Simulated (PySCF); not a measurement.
# Adiabatic electron affinity: calculation against experiment

Computed at ωB97X-D3(BJ)/ma-def2-TZVP // PBE0-D3(BJ)/ma-def2-SVP with PySCF (density fitting, grid level 2). Zero-point energies come from unscaled PBE0-D3(BJ)/ma-def2-SVP harmonic frequencies.

```tsv
molecule	computed / eV	measured / eV	difference
carbon monosulfide, [C-]#[S+] (CS)	0.26	0.20	0.06
nitroxyl, N=O (HNO)	0.52	0.34	0.19
acetyl, C[C]=O (C2H3O•, doublet)	0.33	0.42	-0.09
oxygen, [O][O] (O2, triplet)	0.43	0.44	-0.01
methylamidogen, C[NH] (CH4N•, doublet)	0.36	0.50	-0.15
2-methylallyl radical, [CH2]C(=C)C (C4H7•, doublet)	0.45	0.51	-0.06
P=P (H2P2)	1.21	1.02	0.20
sulfur dimer, [S][S] (S2, triplet)	1.72	1.66	0.05
n-propoxy radical, CCC[O] (C3H7O•, doublet)	1.58	1.79	-0.21
oxoethenyl, [CH]=C=O (C2HO•, doublet)	2.26	2.34	-0.08
```

Measured values: NIST Chemistry WebBook, evaluated or the median of agreeing entries. Mean signed difference -0.01 eV, mean absolute 0.11 eV, over these rows.

Task: What do calculation and experiment give for fumaronitrile, `N#C/C=C/C#N` (C4H2N2)?

Result: Computed 1.50 eV, measured 1.25 eV.

Differences come from unrounded values, so a last digit can differ from that of the printed terms.

Run times: 11 timed runs behind this (inputs of 2 to 11 atoms) needed 14 s to 24 min of wall time each (median 70 s), on one thread of various AMD EPYC, Arm Neoverse and Intel Xeon processors. The hosts were shared with other jobs, which can slow a run.
